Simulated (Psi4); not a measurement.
**CH2F (SMILES [CH2]F): UTPSSh/cc-pVTZ**

What is the vertical ionisation energy of CH2F at UTPSSh/cc-pVTZ? 

Program for the calculation: Psi4 1.11.

2 further runs of the same task are left out: 2 that didn't finish.

### Step 1. Starting point

The species is CH2F (4 atoms), meant as a doublet with charge 0. SMILES: `[CH2]F`. Geometry: relaxed at PBE0-D4/def2-TZVP.

Bond lengths: C1–F2 1.331 Å, C1–H3 1.082 Å, C1–H4 1.082 Å. Angles: F2–C1–H3 115.1°, F2–C1–H4 115.1°, H3–C1–H4 124.6°.

### Step 2. Energy and forces at UTPSSh/cc-pVTZ

Input file ch2f.py:

```python
import psi4

psi4.set_memory(1600000000)
psi4.set_num_threads(1)
psi4.set_output_file('psi4.out', False)

molecule = psi4.geometry("""
0 2
C     -0.05688076    -0.10884822    -0.24774309
F      1.79523982     1.31146993     0.68899415
H     -1.78938167     0.89251765    -0.66612846
H      0.05102261    -2.09513935     0.22487741
units au
symmetry c1
no_reorient
no_com
""")

psi4.set_options({
    'reference': 'uks',
    'puream': True,
    'e_convergence': 1e-09,
    'd_convergence': 1e-08,
    'scf_type': 'pk',
    'dft_radial_points': 99,
    'dft_spherical_points': 590,
    'maxiter': 200,
})

result, w = psi4.gradient('tpssh/cc-pVTZ', return_wfn=True)
psi4.oeprop(w, 'MAYER_INDICES', 'WIBERG_LOWDIN_INDICES', 'MULLIKEN_CHARGES')
print('gradient / Eh bohr^-1')
print(result.np.round(6))
print(f'energy = {w.energy():.10f} Eh')
```

On the command line:

```bash
$ python ch2f.py
```

psi4.out:

```text
[...]
  Running in c1 symmetry.
[...]
  Nuclear repulsion =   32.286144646998451
[...]
  Multiplicity = 2
[...]
  Nalpha       = 9
  Nbeta        = 8
[...]
    Number of basis functions: 88
[...]
   @UKS iter   1:  -139.04900237368827   -3.25247e-01   4.56705e-03 ADIIS/DIIS
[...]
   @UKS iter  12:  -139.12731472899702   -3.97904e-13   2.42803e-09 DIIS
[...]
   @S^2 Observed:                7.546420206E-01
[...]
    Orbital Energies [Eh]
    ---------------------
    Alpha Occupied:
       1A    -24.614933     2A    -10.195353     3A     -1.207648
       4A     -0.671721     5A     -0.492951     6A     -0.492812
       7A     -0.451706     8A     -0.349846     9A     -0.203080
    Alpha Virtual:
      10A      0.055019    11A      0.095509    12A      0.109939
      13A      0.274746    14A      0.285121    15A      0.319497
      16A      0.352202    17A      0.449141    18A      0.449683
      19A      0.529057    20A      0.615193    21A      0.664735
      22A      0.799403    23A      0.834403    24A      0.843057
      25A      0.903043    26A      0.941431    27A      1.019698
[...]
  @UKS Final Energy:  -139.12731472899702
   => Energetics <=
    Nuclear Repulsion Energy =             32.2861446469984514
    One-Electron Energy =                -255.5079510091412658
    Two-Electron Energy =                  99.1120359078638700
    DFT Exchange-Correlation Energy =     -15.0175442747180625
    Empirical Dispersion Energy =           0.0000000000000000
    VV10 Nonlocal Energy =                  0.0000000000000000
    Total Energy =                       -139.1273147289970211
[...]
 Multipole Moments:
 ------------------------------------------------------------------------------------
     Multipole            Electronic (a.u.)      Nuclear  (a.u.)        Total (a.u.)
 ------------------------------------------------------------------------------------
 L = 1.  Multiply by 2.5417464519 to convert [e a0] to [Debye]
 Dipole X            :        -14.4832917           14.0775148           -0.4057770
 Dipole Y            :        -10.2119652            9.9475183           -0.2644468
 Dipole Z            :         -4.3218528            4.2732378           -0.0486151
 Magnitude           :                                                    0.4867756
[...]
  -Total Gradient:
     Atom            X                  Y                   Z
    ------   -----------------  -----------------  -----------------
       1        0.006710857112     0.005643589961     0.004728874596
       2       -0.007223104184    -0.005638661031    -0.003982244526
       3        0.000288316168    -0.000020656394    -0.000367215368
       4        0.000219823655     0.000012564069    -0.000381534018
[...]
  Mulliken Charges: (a.u.)
   Center  Symbol    Alpha    Beta     Spin     Total
       1     C     3.47069  2.50079  0.96990  0.02853
       2     F     4.62192  4.54334  0.07858 -0.16526
       3     H     0.45369  0.47792 -0.02423  0.06839
       4     H     0.45371  0.47795 -0.02425  0.06834
   Total alpha =  9.00000, Total beta =  8.00000, Total charge =  0.00000
  Mayer Bond Indices:
  Total Bond Index:
  Irrep: 1 Size: 4 x 4
[...]
```

On the terminal:

```text
gradient / Eh bohr^-1
[[ 6.711e-03  5.644e-03  4.729e-03]
 [-7.223e-03 -5.639e-03 -3.982e-03]
 [ 2.880e-04 -2.100e-05 -3.670e-04]
 [ 2.200e-04  1.300e-05 -3.820e-04]]
energy = -139.1273147290 Eh
```

Wall time 73 s (1 thread of AMD EPYC 7R43 (Zen 3), shared host); peak memory 1 GiB.

### Step 3. The singlet cation

Input file input.dat:

```
memory 1600 mb

molecule geom {
  1 1
  C
  F 1 R2
  H 1 R3 2 A3
  H 1 R4 3 A4 2 D4

  R2 = 1.330871
  R3 = 1.08182
  A3 = 115.06856
  R4 = 1.081953
  A4 = 124.60302
  D4 = 152.99713
  symmetry c1
  no_reorient
  no_com
}

set basis cc-pVTZ
set reference rks
set puream true
set e_convergence 1e-09
set d_convergence 1e-08
set scf_type pk
set dft_radial_points 99
set dft_spherical_points 590

e_tot, wfn = gradient('tpssh', return_wfn=True)
oeprop(wfn, 'MULLIKEN_CHARGES', 'WIBERG_LOWDIN_INDICES', 'LOWDIN_CHARGES')
```

On the command line:

```bash
$ psi4 -n 1 input.dat output.dat
```

output.dat, cut to the lines that bear on the results:

```text
[...]
  Running in c1 symmetry.
[...]
  Nuclear repulsion =   32.286139159033532
[...]
  Multiplicity = 1
[...]
  Nalpha       = 8
  Nbeta        = 8
[...]
    Number of basis functions: 88
[...]
   @RKS iter   1:  -138.77198269195040   -4.82272e-02   1.67176e-03 DIIS/ADIIS
[...]
   @RKS iter   9:  -138.78070110395691   -3.60103e-11   7.20896e-09 DIIS
[...]
  @RKS Final Energy:  -138.78070110395691
   => Energetics <=
    Nuclear Repulsion Energy =             32.2861391590335316
    One-Electron Energy =                -249.2126414924706523
    Two-Electron Energy =                  92.8080655108575030
    DFT Exchange-Correlation Energy =     -14.6622642813773023
    Empirical Dispersion Energy =           0.0000000000000000
    VV10 Nonlocal Energy =                  0.0000000000000000
    Total Energy =                       -138.7807011039569147
[...]
 Multipole Moments:
 ------------------------------------------------------------------------------------
     Multipole            Electronic (a.u.)      Nuclear  (a.u.)        Total (a.u.)
 ------------------------------------------------------------------------------------
 L = 1.  Multiply by 2.5417464519 to convert [e a0] to [Debye]
 Dipole X            :          0.2830465           -0.3675636           -0.0845170
 Dipole Y            :         -0.0610434            0.0792375            0.0181941
 Dipole Z            :          1.2356248           -2.8023245           -1.5666997
 Magnitude           :                                                    1.5690832
[...]
  -Total Gradient:
     Atom            X                  Y                   Z
    ------   -----------------  -----------------  -----------------
       1        0.044096295747    -0.009432606397    -0.095265579748
       2       -0.012115332687     0.002613553174     0.087985550780
       3       -0.018616541180    -0.008788318994     0.003656838945
       4       -0.013365213083     0.015607540273     0.003619578213
[...]
  Mulliken Charges: (a.u.)
   Center  Symbol    Alpha    Beta     Spin     Total
       1     C     2.77850  2.77850  0.00000  0.44300
       2     F     4.45174  4.45174  0.00000  0.09652
       3     H     0.38488  0.38488  0.00000  0.23024
       4     H     0.38488  0.38488  0.00000  0.23024
   Total alpha =  8.00000, Total beta =  8.00000, Total charge =  1.00000
[...]
```

Wall time 46 s (1 thread of AMD EPYC 7R43 (Zen 3), shared host); peak memory 1 GiB.

### Step 4. Results

At UTPSSh/cc-pVTZ:

```
                                          quantity          value
                        doublet CH2F: total energy  -139.12731 Eh
                       doublet CH2F: dipole moment         1.24 D
  doublet CH2F: HOMO energy (highest over α and β)       -5.53 eV
   doublet CH2F: LUMO energy (lowest over α and β)       -1.62 eV
                                doublet CH2F: ⟨S²⟩          0.755
            doublet CH2F: largest force on an atom     0.514 eV/Å
                      singlet cation: total energy  -138.78070 Eh
                       singlet cation: HOMO energy      -19.11 eV
                       singlet cation: LUMO energy      -13.17 eV
                     singlet cation: HOMO–LUMO gap        5.94 eV
          singlet cation: largest force on an atom     5.420 eV/Å
vertical ionisation energy (to the singlet cation)       9.432 eV
```

What this shows: Removing an electron at fixed nuclei costs 9.43 eV (218 kcal/mol). The largest force (doublet CH2F) is 0.51 eV/Å: the shape isn't a stationary point for this species at this level. 
